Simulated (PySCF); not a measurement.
# Frontier orbitals and the lowest excitations

Species: C₃H₄ClF.
SMILES with atom numbers: `[CH3:1]/[C:2]([F:3])=[CH:4]\[Cl:5]` (hydrogens: H6, H7, H8 on C1; H9 on C4)

Method: TDDFT CAM-B3LYP/def2-SVPD, vertical, gas phase, core orbitals frozen in the response (PySCF). Geometry: GFN2-xTB; no solvent, vibrations or thermal averaging.

Frontier orbitals with the atoms that hold most of them (Löwdin shares over 4%, at most four atoms; ? is withheld):

| orbital | ε (eV) | atoms |
| --- | --- | --- |
| HOMO-3 | -12.62 | F3 49%, C1 18%, C2 15%, C4 6% |
| HOMO-2 | -11.97 | Cl5 61%, C4 22%, C2 6% |
| HOMO-1 | -10.57 | Cl5 77%, C4 11% |
| HOMO | -8.55 | ? |
| LUMO | ? | ? |
| LUMO+1 | 1.38 | C1 25%, Cl5 21%, C2 12%, C4 11% |
| LUMO+2 | 1.49 | Cl5 62%, C4 13%, F3 9%, C2 8% |

**Question.** Which atoms hold the LUMO, and with what shares?

**Answer.** C2 (bonded to 2 C and F) 31%; C4 (bonded to C, Cl and H) 31%; Cl5 (bonded to C) 10%; C1 (bonded to C and 3 H) 8%. By element: carbon 70%, chlorine 10%.

**Question.** Which atoms hold the HOMO, and with what shares?

**Answer.** Cl5 (bonded to C) 29%; C4 (bonded to C, Cl and H) 28%; C2 (bonded to 2 C and F) 24%; F3 (bonded to C) 10%. By element: carbon 53% or more, chlorine 29%, fluorine 10%.

**Question.** What is the LUMO energy, and the HOMO–LUMO gap?

**Answer.** ε(LUMO) = 1.11 eV; the gap is 9.66 eV (0.3551 hartree).

**Question.** How does S1 compare with the orbital gap of 9.66 eV?

**Answer.** S1 is at 6.35 eV (f = 0.0022), 3.31 eV below the gap, made of HOMO→LUMO+2 (84%). Its leading pair isn't HOMO and LUMO; the energies of that pair differ by 10.05 eV. Without the coupling terms of the response equations the lowest excitation would equal the gap.

**Question.** One configuration dominates each of S2, S3 and S5. Which, and how do the shares of the two leading atoms of either orbital change from the occupied to the empty one?

**Answer.** 
- S2 (6.85 eV, f 0.358), HOMO→LUMO (96%): Cl5 29% → 10%, C4 28% → 31%, C2 24% → 31%
- S3 (6.94 eV, f 0.0023), HOMO→LUMO+1 (89%): Cl5 29% → 21%, C4 28% → 11%, C1 at most 9% → 25%
- S5 (7.86 eV, f 0.0000), HOMO-1→LUMO (96%): Cl5 77% → 10%, C4 11% → 31%, C2 at most 4% → 31%

Löwdin shares depend on the basis, the more so with diffuse functions.

The TDDFT CAM-B3LYP/def2-SVPD run behind this (9 atoms in its input) took 14 s (wall time) on one thread (processor not recorded).
